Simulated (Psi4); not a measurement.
# M06-2X/def2-SVPD run of NSF3 (thiazyl trifluoride)

What is the energy change on altering one bond length of NSF3 (thiazyl trifluoride) at M06-2X/def2-SVPD? 

The results are computed with Psi4 1.11.

3 further runs of the same task are left out: 3 that didn't finish.

## (1) The molecule

NSF3: 5 atoms, total charge 0, spin state singlet. As SMILES, `N#S(F)(F)F`. Geometry: relaxed at PBE0-D4/def2-TZVP.

Bond lengths: N1–S2 1.409 Å, S2–F3 1.555 Å, S2–F4 1.555 Å, S2–F5 1.555 Å. Angles: N1–S2–F3 122.6°, N1–S2–F4 122.6°, N1–S2–F5 122.6°, F3–S2–F4 93.7°, F3–S2–F5 93.7°, F4–S2–F5 93.7°.

## (2) Energy and forces at M06-2X/def2-SVPD

calc.py reads:

```python
import psi4

psi4.set_memory('2200 MB')
psi4.set_num_threads(1)
psi4.set_output_file('psi4.out', False)

geom = psi4.geometry("""
0 1
N     -0.349630    -0.004150     1.591380
S     -0.047340    -0.000560     0.215490
F      1.023370    -0.939300    -0.408980
F     -1.108620    -0.317610    -0.875740
F      0.482210     1.261610    -0.522150
units angstrom
symmetry c1
no_reorient
no_com
""")

psi4.set_options({
    'basis': 'def2-SVPD',
    'puream': True,
    'e_convergence': 1e-09,
    'd_convergence': 1e-08,
    'scf_type': 'pk',
    'dft_radial_points': 99,
    'dft_spherical_points': 590,
})

energy_value, wavefunction = psi4.gradient('m06-2x', molecule=geom, return_wfn=True)
psi4.oeprop(wavefunction, 'MULLIKEN_CHARGES', 'LOWDIN_CHARGES', 'QUADRUPOLE', title='M06-2X')
print('gradient / Eh bohr^-1')
print(energy_value.np.round(6))
print(f'energy = {wavefunction.energy():.10f} Eh')
```

Command:

```
$ python calc.py
```

psi4.out:

```text
[...]
  Running in c1 symmetry.
[...]
  Nuclear repulsion =  284.226728899419868
[...]
  Multiplicity = 1
[...]
  Nalpha       = 25
  Nbeta        = 25
[...]
    Number of basis functions: 116
[...]
   @RKS iter   1:  -751.49337776148957    6.80533e-01   7.34452e-03 ADIIS/DIIS
[...]
   @RKS iter  12:  -751.79977540634400   -3.75167e-12   3.33236e-09 DIIS
[...]
  @RKS Final Energy:  -751.79977540634400
   => Energetics <=
    Nuclear Repulsion Energy =            284.2267288994198680
    One-Electron Energy =               -1602.9134276858042085
    Two-Electron Energy =                 597.3989529234933116
    DFT Exchange-Correlation Energy =     -30.5120295434529467
    Empirical Dispersion Energy =           0.0000000000000000
    VV10 Nonlocal Energy =                  0.0000000000000000
    Total Energy =                       -751.7997754063439970
[...]
  -Total Gradient:
     Atom            X                  Y                   Z
    ------   -----------------  -----------------  -----------------
       1        0.003115635694     0.000037328854    -0.014201705169
       2        0.006075610843     0.000076684392    -0.027650394610
       3       -0.015441743832     0.013152896883     0.011308414125
       4        0.014199134648     0.004313580918     0.017851899626
       5       -0.008070009475    -0.017686825886     0.012731549411
[...]
 Multipole Moments:
 ------------------------------------------------------------------------------------
     Multipole            Electronic (a.u.)      Nuclear  (a.u.)        Total (a.u.)
 ------------------------------------------------------------------------------------
 L = 1.  Multiply by 2.5417464519 to convert [e a0] to [Debye]
 Dipole X            :         -0.5321986            0.6950224            0.1628238
 Dipole Y            :         -0.0061820            0.0081069            0.0019249
 Dipole Z            :          2.4229244           -3.1640251           -0.7411008
 Magnitude           :                                                    0.7587790
 L = 2.  Multiply by 1.3450342976 to convert [e a0^2] to [Debye ang]
 Quadrupole XX       :       -108.3229727           83.8171899          -24.5057827
 Quadrupole XY       :         -0.0148351            0.0126621           -0.0021730
[...]
  Mulliken Charges: (a.u.)
   Center  Symbol    Alpha    Beta     Spin     Total
       1     N     3.64730  3.64730  0.00000 -0.29460
       2     S     7.19054  7.19054  0.00000  1.61892
       3     F     4.72072  4.72072  0.00000 -0.44143
       4     F     4.72072  4.72072  0.00000 -0.44145
       5     F     4.72072  4.72072  0.00000 -0.44143
   Total alpha = 25.00000, Total beta = 25.00000, Total charge =  0.00000
  Lowdin Charges: (a.u.)
   Center  Symbol    Alpha    Beta     Spin     Total
       1     N     3.62975  3.62975  0.00000 -0.25949
[...]
```

The script printed:

```text
gradient / Eh bohr^-1
[[ 3.1160e-03  3.7000e-05 -1.4202e-02]
 [ 6.0760e-03  7.7000e-05 -2.7650e-02]
 [-1.5442e-02  1.3153e-02  1.1308e-02]
 [ 1.4199e-02  4.3140e-03  1.7852e-02]
 [-8.0700e-03 -1.7687e-02  1.2732e-02]]
energy = -751.7997754063 Eh
```

It took 1.7 min on 1 thread of Intel Xeon Platinum 8259CL at 2.50GHz (Skylake/Cascade Lake), shared host; peak memory 0.74 GiB.

## (3) The distorted shape: the energy at M06-2X/def2-SVPD

calc.inp reads:

```
memory 2200 MB

molecule mol {
  0 1
  N     -0.985088    -1.518749     2.476545
  S     -0.682798    -1.515159     1.100655
  F      0.387912    -2.453899     0.476185
  F     -1.744078    -1.832209     0.009425
  F      0.482210     1.261610    -0.522150
  symmetry c1
}

set puream true
set e_convergence 1e-09
set d_convergence 1e-08
set scf_type pk
set dft_radial_points 99
set dft_spherical_points 590

E, wfn = energy('m06-2x/def2-SVPD', return_wfn=True)
oeprop(wfn, 'MULLIKEN_CHARGES', 'WIBERG_LOWDIN_INDICES', 'QUADRUPOLE', title='M06-2X')
```

Command:

```
$ psi4 -n 1 calc.inp calc.out
```

calc.out (excerpt; [...] marks lines left out):

```text
[...]
  Running in c1 symmetry.
[...]
  Nuclear repulsion =  236.845827014018795
[...]
  Multiplicity = 1
[...]
  Nalpha       = 25
  Nbeta        = 25
[...]
    Number of basis functions: 116
[...]
   @RKS iter   1:  -751.14204865009208    3.63442e-01   8.09275e-03 ADIIS/DIIS
[...]
   @RKS iter  22:  -751.60029234069827   -4.32010e-12   1.32631e-09 DIIS
[...]
  @RKS Final Energy:  -751.60029234069827
   => Energetics <=
    Nuclear Repulsion Energy =            236.8458270140187949
    One-Electron Energy =               -1508.1554234737013758
    Two-Electron Energy =                 550.1184362136517620
    DFT Exchange-Correlation Energy =     -30.4091320946675019
    Empirical Dispersion Energy =           0.0000000000000000
    VV10 Nonlocal Energy =                  0.0000000000000000
    Total Energy =                       -751.6002923406982745
[...]
 Multipole Moments:
 ------------------------------------------------------------------------------------
     Multipole            Electronic (a.u.)      Nuclear  (a.u.)        Total (a.u.)
 ------------------------------------------------------------------------------------
 L = 1.  Multiply by 2.5417464519 to convert [e a0] to [Debye]
 Dipole X            :         -0.2132150           -0.6142562           -0.8274712
 Dipole Y            :         -1.5651390           -0.6485826           -2.2137216
 Dipole Z            :         -1.1107130            1.9417754            0.8310624
 Magnitude           :                                                    2.5051819
 L = 2.  Multiply by 1.3450342976 to convert [e a0^2] to [Debye ang]
 Quadrupole XX       :       -139.2992248          113.8534186          -25.4458062
 Quadrupole XY       :        -77.6194251           74.2655219           -3.3539032
[...]
  Mulliken Charges: (a.u.)
   Center  Symbol    Alpha    Beta     Spin     Total
       1     N     3.59939  3.59939  0.00000 -0.19879
       2     S     7.31254  7.31254  0.00000  1.37491
       3     F     4.68266  4.68266  0.00000 -0.36532
       4     F     4.68266  4.68266  0.00000 -0.36532
       5     F     4.72274  4.72274  0.00000 -0.44549
   Total alpha = 25.00000, Total beta = 25.00000, Total charge =  0.00000
  Wiberg Bond Indices using Orthogonal Lowdin Orbitals:
[...]
```

It took 2.1 min on 1 thread of Intel Xeon Platinum 8259CL at 2.50GHz (Skylake/Cascade Lake), shared host; peak memory 0.74 GiB.

## (4) Results

At M06-2X/def2-SVPD:

| quantity | value |
| --- | --- |
| first shape: total energy | -751.79978 Eh |
| first shape: dipole moment | 1.93 D |
| first shape: HOMO energy | -11.26 eV |
| first shape: LUMO energy | -0.58 eV |
| first shape: HOMO–LUMO gap | 10.68 eV |
| first shape: largest force on an atom | 1.456 eV/Å |
| distorted shape: total energy | -751.60029 Eh |
| distorted shape: dipole moment | 6.37 D |
| distorted shape: HOMO energy | -9.84 eV |
| distorted shape: LUMO energy | -6.95 eV |
| distorted shape: HOMO–LUMO gap | 2.89 eV |
| energy change with the S2–F5 bond stretched from 1.555 to 3.421 Å | 5.428 eV |

**Reading.** One bond (distorted shape) is far stretched, which a spin-restricted single reference describes badly; a broken-symmetry solution may lie lower. With the S2–F5 bond stretched from 1.555 to 3.421 Å the energy rises by 5.43 eV (125 kcal/mol). The first shape isn't relaxed at this level, so the change isn't measured from a minimum. A restricted reference can't describe the breaking bond well at this length. The largest force (first shape) is 1.46 eV/Å: the shape isn't a stationary point for this species at this level. Mulliken charges (first shape) run from -0.44 on F4 to +1.62 on S2; in a basis this large or diffuse they mean little.
